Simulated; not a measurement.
PBE against CCSD(T) for diphosphorus. Each level is taken at its own relaxed geometries (where no basis is named, def2-TZVP; correlated levels with the program's default frozen cores; DFT functionals carry a dispersion term only where D3 is named; B3LYP without a tag has the VWN-RPA local term).

The structure compared is the lowest at CCSD(T) among those that both levels reach and that pass the checks made (modes over 15 cm⁻¹, clear bonding, no singlet with degenerate open orbitals and, where defined, T1 under 0.022 for singlets or 0.03 for open shells and <S²> within 0.1 of the pure value). Its geometry at CCSD(T):

```xyz
2

P      0.9551    -0.0026    -0.0068
P     -0.9551     0.0026     0.0068
```
Charge 0, spin multiplicity 1.

```json
[
 {"quantity": "quintet above singlet (kcal/mol)", "BLYP/6-31G*": "-", "B3LYP/6-31G*": "80.4", "PBE": "…", "r2SCANh": "78.5", "PBE0": "79.0", "CCSD(T)": "84.5"},
 {"quantity": "mean P–P bond of the singlet (Å)", "BLYP/6-31G*": "1.929", "B3LYP/6-31G*": "1.904", "PBE": "…", "r2SCANh": "1.884", "PBE0": "1.882", "CCSD(T)": "1.910"},
 {"quantity": "highest mode of the singlet (cm⁻¹)", "BLYP/6-31G*": "750", "B3LYP/6-31G*": "797", "PBE": "…", "r2SCANh": "827", "PBE0": "833", "CCSD(T)": "774"}
]
```

Estimate the withheld PBE values from the levels shown.


- quintet above singlet (kcal/mol), PBE: 85.9
- mean P–P bond of the singlet (Å), PBE: 1.906
- highest mode of the singlet (cm⁻¹), PBE: 782

PBE − CCSD(T): quintet above singlet (kcal/mol) +1.4; mean P–P bond of the singlet (Å) -0.005; highest mode of the singlet (cm⁻¹) +9.

A dash: that level gave no like point that passes the checks.

Energy differences are electronic, without zero-point terms. Open shells are unrestricted. Singlets are restricted at CCSD(T). Singlets are unrestricted at B3LYP/6-31G*, PBE, r2SCANh, PBE0, BLYP/6-31G*. CCSD(T) started from a stationary point reached with r2SCANh/def2-TZVP. Multiplicity 3 is left out (<S²> = 2.578 for the reference determinant at CCSD(T)). The multiplicity alone is fixed; the levels may sit in different spatial states. 

CCSD(T) is a level with limits of its own, so these are differences from it and not errors. Differences are taken before rounding.
Like structures have the same bonds, angles within 12° and torsions within 30°; open shells and d-metal species must also agree within 0.045 Å and 12 % in the top mode, and such a diatomic may not be both longer by over 0.015 Å and stiffer by over 3 % at one level, to screen out the grossest mismatches of electronic state.
CCSD(T): The log notes that the restricted HF determinant, a minimum among restricted ones, is lowered by spin polarisation, as is common in HF with low-lying triplets, stretched bonds or diradicals.
Bonds are judged by distance (1.2 times the sum of covalent radii, 1.32 for bridging hydrogen, 1.5 where pieces are held stiffly; atoms across a flat four-ring of two O, N, S or halogen bridges, and doubly bridged s-block atoms, are not joined).
